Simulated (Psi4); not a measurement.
# SiNH4O (SMILES N[SiH]O) at USVWN5/6-311+G(d,p)

Aim: the vertical ionisation energy of SiNH4O at USVWN5/6-311+G**, from 2 runs. 

The calculation is run with Psi4 1.11.

2 further runs of the same task are left out: 2 set aside as unsound or not needed. Runs told in other sessions of the task aren't counted.

## (1) Starting point

SiNH4O: 7 atoms, total charge 0, spin state doublet. SMILES: `N[SiH]O`. Geometry: relaxed at PBE0-D4/def2-TZVP. This is one conformer, not always the lowest.

Bond lengths: N1–Si2 1.723 Å, Si2–O3 1.649 Å, N1–H4 1.008 Å, N1–H5 1.009 Å, Si2–H6 1.500 Å, O3–H7 0.961 Å. Angles: N1–Si2–O3 109.4°, N1–Si2–H6 104.3°, O3–Si2–H6 112.7°, Si2–N1–H4 120.5°, Si2–N1–H5 118.7°, Si2–O3–H7 115.8°, H4–N1–H5 110.8°.

## (2) Energy and forces at USVWN5/6-311+G(d,p)

The input, run.py:

```python
import psi4

psi4.set_memory(2200000000)
psi4.set_num_threads(1)
psi4.core.set_output_file('run.log', False)

molecule = psi4.geometry("""
0 2
N
Si 1 1.722728
O 2 1.649459 1 109.41018
H 1 1.008413 2 120.53013 3 -64.39333
H 1 1.008827 4 110.77865 2 145.09283
H 2 1.500098 3 112.71261 1 115.50188
H 3 0.961323 2 115.83471 6 79.12854
symmetry c1
no_reorient
no_com
""")

options = {'basis': '6-311+G**', 'reference': 'uks', 'puream': True, 'e_convergence': 1e-09, 'd_convergence': 1e-08, 'scf_type': 'pk', 'dft_radial_points': 99, 'dft_spherical_points': 590, 'maxiter': 100}
psi4.set_options(options)

e_tot, wfn = psi4.gradient('scf', dft_functional={"name": "SVWN5", "x_functionals": {"LDA_X": {}}, "c_functionals": {"LDA_C_VWN": {}}}, return_wfn=True)
psi4.oeprop(wfn, 'LOWDIN_CHARGES', 'QUADRUPOLE', 'MAYER_INDICES', title='SCF')
print('gradient / Eh bohr^-1')
print(e_tot.np.round(6))
print(f'energy = {wfn.energy():.10f} Eh')
for k, v in sorted(psi4.core.scalar_variables().items()):
    print(f'{k:45s} {v:18.10f}')
```

Launch:

```bash
$ python run.py
```

run.log, cut to the lines that bear on the results:

```text
[...]
  Running in c1 symmetry.
[...]
  Nuclear repulsion =  111.033663723902194
[...]
  Multiplicity = 2
[...]
  Nalpha       = 17
  Nbeta        = 16
[...]
    Number of basis functions: 98
[...]
   @UKS iter   1:  -419.16259958609288    1.61798e-01   1.30851e-02 DIIS/ADIIS
[...]
   @UKS iter  13:  -419.78644495900909   -2.72848e-12   4.35337e-09 DIIS
[...]
   @S^2 Observed:                7.508706183E-01
[...]
    Orbital Energies [Eh]
    ---------------------
    Alpha Occupied:
       1A    -65.134565     2A    -18.602336     3A    -13.855080
       4A     -5.037735     5A     -3.478398     6A     -3.477848
       7A     -3.476014     8A     -0.918938     9A     -0.788652
      10A     -0.515202    11A     -0.466322    12A     -0.443623
      13A     -0.352131    14A     -0.326513    15A     -0.289813
      16A     -0.267636    17A     -0.158973
    Alpha Virtual:
      18A     -0.030402    19A     -0.020150    20A      0.013853
      21A      0.028826    22A      0.041584    23A      0.050654
      24A      0.076044    25A      0.082752    26A      0.101970
[...]
  @UKS Final Energy:  -419.78644495900909
   => Energetics <=
    Nuclear Repulsion Energy =            111.0336637239021940
    One-Electron Energy =                -802.3760164510156301
    Two-Electron Energy =                 307.2788817055809432
    DFT Exchange-Correlation Energy =     -35.7229739374766453
    Empirical Dispersion Energy =           0.0000000000000000
    VV10 Nonlocal Energy =                  0.0000000000000000
    Total Energy =                       -419.7864449590090885
  UHF NO Occupations:
  HONO-2 :   15  A 1.9999094
  HONO-1 :   16  A 1.9997396
[...]
  -Total Gradient:
     Atom            X                  Y                   Z
    ------   -----------------  -----------------  -----------------
       1        0.003565411165     0.003594976366    -0.007618599287
       2       -0.006185595074    -0.006666154309    -0.002588443737
       3       -0.004963843124    -0.001828360706    -0.006952995444
       4       -0.008136052139     0.004895775984     0.005735100515
       5        0.005196851671    -0.008228210521     0.005762994783
       6        0.004236252747    -0.001933245330    -0.000427394817
       7        0.006290470204     0.010180261010     0.006080150890
[...]
 Multipole Moments:
 ------------------------------------------------------------------------------------
     Multipole            Electronic (a.u.)      Nuclear  (a.u.)        Total (a.u.)
 ------------------------------------------------------------------------------------
 L = 1.  Multiply by 2.5417464519 to convert [e a0] to [Debye]
 Dipole X            :          1.0329732           -1.2071784           -0.1742052
 Dipole Y            :         -0.4761488            0.6099995            0.1338507
 Dipole Z            :          1.6025353           -2.5995815           -0.9970462
 Magnitude           :                                                    1.0209625
 L = 2.  Multiply by 1.3450342976 to convert [e a0^2] to [Debye ang]
 Quadrupole XX       :        -29.0738617            9.1091394          -19.9647223
 Quadrupole XY       :          3.9638346           -3.5267906            0.4370440
[...]
```

Standard output:

```text
gradient / Eh bohr^-1
[[ 0.003565  0.003595 -0.007619]
 [-0.006186 -0.006666 -0.002588]
 [-0.004964 -0.001828 -0.006953]
 [-0.008136  0.004896  0.005735]
 [ 0.005197 -0.008228  0.005763]
 [ 0.004236 -0.001933 -0.000427]
 [ 0.00629   0.01018   0.00608 ]]
energy = -419.7864449590 Eh
CURRENT ENERGY                                   -419.7864449590
CURRENT REFERENCE ENERGY                         -419.7864449590
DD SOLVATION ENERGY                                 0.0000000000
DFT FUNCTIONAL TOTAL ENERGY                      -419.7864449590
DFT TOTAL ENERGY                                 -419.7864449590
DFT VV10 ENERGY                                     0.0000000000
DFT XC ENERGY                                     -35.7229739375
GRID ELECTRONS ALPHA                               17.0000000902
GRID ELECTRONS BETA                                15.9999998431
GRID ELECTRONS TOTAL                               32.9999999333
NUCLEAR REPULSION ENERGY                          111.0336637239
ONE-ELECTRON ENERGY                              -802.3760164510
PCM POLARIZATION ENERGY                             0.0000000000
PE ENERGY                                           0.0000000000
SCF ITERATION ENERGY                             -419.7864449590
SCF ITERATIONS                                     13.0000000000
SCF TOTAL ENERGY                                 -419.7864449590
TWO-ELECTRON ENERGY                               307.2788817056
XC GRID RADIAL POINTS                              99.0000000000
XC GRID SPHERICAL POINTS                          590.0000000000
XC GRID TOTAL POINTS                           393762.0000000000
```

It took 16 s on 1 thread of Intel Xeon 6975P-C (Granite Rapids), shared host; peak memory 0.62 GiB.

## (3) The singlet cation

The input, h4nosi.xyz:

```xyz
7
H4NOSi
N     -0.694900     0.548300    -0.575200
Si     0.293100     0.159000     0.781300
O      1.622900    -0.672400     0.270300
H     -0.355900     1.168100    -1.294800
H     -1.685800     0.673200    -0.432900
H     -0.599100    -0.661900     1.664700
H      1.480900    -1.282400    -0.459000
```

The input, h4nosi.py:

```python
import psi4

psi4.set_memory(2200000000)
psi4.set_num_threads(1)
psi4.core.set_output_file('psi4.out', False)

with open('h4nosi.xyz') as f:
    atoms = ''.join(f.readlines()[2:])
m = psi4.geometry('1 1\n' + atoms + 'symmetry c1\nno_reorient\nno_com')

psi4.set_options({
    'basis': '6-311+G**',
    'puream': True,
    'e_convergence': 1e-09,
    'd_convergence': 1e-08,
    'scf_type': 'pk',
    'dft_radial_points': 99,
    'dft_spherical_points': 590,
})

e, wfn = psi4.gradient("scf", dft_functional={"name": "SVWN5", "x_functionals": {"LDA_X": {}}, "c_functionals": {"LDA_C_VWN": {}}}, return_wfn=True)
print('gradient / Eh bohr^-1')
print(e.np.round(6))
print(f'energy = {wfn.energy():.10f} Eh')
```

Launch:

```bash
$ python h4nosi.py
```

psi4.out, cut to the lines that bear on the results:

```text
[...]
  Running in c1 symmetry.
[...]
  Nuclear repulsion =  111.033668793337768
[...]
  Multiplicity = 1
[...]
  Nalpha       = 16
  Nbeta        = 16
[...]
    Number of basis functions: 98
[...]
   @RKS iter   1:  -418.92831020135378    3.96087e-01   1.24878e-02 DIIS/ADIIS
[...]
   @RKS iter  13:  -419.50490371078581   -9.66338e-13   1.53300e-09 DIIS
[...]
  @RKS Final Energy:  -419.50490371078581
   => Energetics <=
    Nuclear Repulsion Energy =            111.0336687933377675
    One-Electron Energy =                -793.9223091289892409
    Two-Electron Energy =                 298.7970580645852579
    DFT Exchange-Correlation Energy =     -35.4133214397196809
    Empirical Dispersion Energy =           0.0000000000000000
    VV10 Nonlocal Energy =                  0.0000000000000000
    Total Energy =                       -419.5049037107858112
[...]
 Multipole Moments:
 ------------------------------------------------------------------------------------
     Multipole            Electronic (a.u.)      Nuclear  (a.u.)        Total (a.u.)
 ------------------------------------------------------------------------------------
 L = 1.  Multiply by 2.5417464519 to convert [e a0] to [Debye]
 Dipole X            :        -21.2619515           20.9049063           -0.3570452
 Dipole Y            :         -0.4767784            1.0996316            0.6228533
 Dipole Z            :        -15.7157481           16.1613158            0.4455677
 Magnitude           :                                                    0.8449604
[...]
  -Total Gradient:
     Atom            X                  Y                   Z
    ------   -----------------  -----------------  -----------------
       1       -0.028936750658    -0.003941614939    -0.037682098807
       2        0.011325104821     0.050717649146     0.054529541278
       3        0.014193061499    -0.033572055032    -0.035813742181
       4       -0.005367988792    -0.004579681653     0.020176469934
       5        0.018341534154    -0.005355423209    -0.003739411702
       6       -0.006980870493    -0.010316659442    -0.014900307083
       7       -0.002587434032     0.007059900991     0.017431040370
[...]
```

Standard output:

```text
gradient / Eh bohr^-1
[[-0.028937 -0.003942 -0.037682]
 [ 0.011325  0.050718  0.05453 ]
 [ 0.014193 -0.033572 -0.035814]
 [-0.005368 -0.00458   0.020176]
 [ 0.018342 -0.005355 -0.003739]
 [-0.006981 -0.010317 -0.0149  ]
 [-0.002587  0.00706   0.017431]]
energy = -419.5049037108 Eh
```

Wall time 11 s (1 thread of Intel Xeon 6975P-C (Granite Rapids), shared host); peak memory 0.63 GiB.

## (4) Results

Level: USVWN5/6-311+G**.

| quantity | value |
| --- | --- |
| doublet SiNH4O: total energy | -419.78644 Eh |
| doublet SiNH4O: dipole moment | 2.60 D |
| doublet SiNH4O: HOMO energy (highest over α and β) | -4.33 eV |
| doublet SiNH4O: LUMO energy (lowest over α and β) | -3.12 eV |
| doublet SiNH4O: ⟨S²⟩ | 0.751 |
| doublet SiNH4O: largest force on an atom | 0.690 eV/Å |
| singlet cation: total energy | -419.50490 Eh |
| singlet cation: HOMO energy | -13.76 eV |
| singlet cation: LUMO energy | -10.97 eV |
| singlet cation: HOMO–LUMO gap | 2.79 eV |
| singlet cation: largest force on an atom | 3.873 eV/Å |
| vertical ionisation energy (to the singlet cation) | 7.661 eV |

In words: The vertical ionisation energy comes to 7.66 eV (739 kJ/mol). The largest force (doublet SiNH4O) is 0.69 eV/Å: the shape isn't a stationary point for this species at this level. Only the singlet of the ionised species was computed; a triplet could lie lower.
